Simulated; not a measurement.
`C=C=CCF` → `C=C/C=C\F`  (isomerisation)

Isolated molecules relaxed with PBE0-D4/def2-TZVP; ΔE leaves out vibrations. CCSD(T)/CBS is the MP2 limit (def2-TZVPP, def2-QZVPP) plus CCSD(T) − MP2 in def2-TZVPP, frozen cores. DFT in def2-TZVPP. B3LYP here is the variant with VWN-RPA as its local correlation; programs differ in this. Each species was taken in one conformer, which may not be the lowest.

`C=C=CCF`:

```xyz
10

C    -1.229   -1.669    0.331
C    -0.233   -0.848    0.181
C     0.756   -0.019    0.017
C     0.562    1.414   -0.351
F     1.103    2.237    0.624
H    -1.693   -1.813    1.301
H    -1.622   -2.236   -0.506
H     1.779   -0.366    0.142
H     1.077    1.649   -1.288
H    -0.499    1.652   -0.451
```

`C=C/C=C\F`:

```xyz
10

C    -0.050    1.675   -0.793
C    -0.405    0.451   -0.405
C     0.434   -0.410    0.400
C     0.110   -1.633    0.802
F    -1.060   -2.201    0.490
H    -0.708    2.289   -1.396
H     0.909    2.101   -0.518
H    -1.372    0.054   -0.697
H     1.407   -0.045    0.710
H     0.734   -2.281    1.405
```

```
             level  ΔE (kcal/mol)  difference from CCSD(T)/CBS
           PBE0-D4          -14.5                          0.4
          B3LYP-D4          -14.3                          0.6
           ωB97X-V          -13.7                          1.2
           ωB97M-V          -13.6                          1.3
            B2PLYP          -14.4                          0.5
               PBE          -14.2                          0.7
            r2SCAN          -14.8                          0.1
     HF/def2-TZVPP          -14.2                          0.7
    MP2/def2-TZVPP          -15.2                         -0.3
SCS-MP2/def2-TZVPP          -14.8                          0.1
     HF/def2-QZVPP          -14.3                          0.6
    MP2/def2-QZVPP          -15.2                         -0.3
SCS-MP2/def2-QZVPP          -14.8                          0.1
      HF/CBS(def2)          -14.3                          0.6
     MP2/CBS(def2)          -15.2                         -0.3
    CCSD/CBS(def2)          -14.4                          0.5
       CCSD(T)/CBS          -14.9                            0
```

Largest T1 diagnostic among the species: 0.012.

In def2-TZVPP, CCSD(T) changes the Hartree–Fock value by −0.8 kcal/mol (the triples alone add −0.5 kcal/mol) and MP2 changes it by −1.0 kcal/mol.

CCSD(T)/CBS has its own doubt, a few kJ/mol and more with outer-core shells, so smaller differences from it don't rank the levels.

Wall times of runs on species here (10 atoms): PBE0-D4/def2-TZVPP single point (2 runs), 2 to 2.8 s each on 2 to 4 threads; wB97X-V/def2-TZVPP single point (2 runs), 5.5 to 7.5 s each on 2 to 4 threads; B97M-V/def2-TZVPP single point, 7 s on 4 threads; MP2/def2-QZVPP single point (2 runs), 19 to 26 s each on 2 to 4 threads; PBE0-D4/def2-TZVP relaxation (2 runs), 23 to 32 s each on 2 to 4 threads; CCSD(T)/def2-TZVPP single point (2 runs), 1.7 to 2.1 min each on 2 to 4 threads. The processor wasn't recorded. The program was a development build.
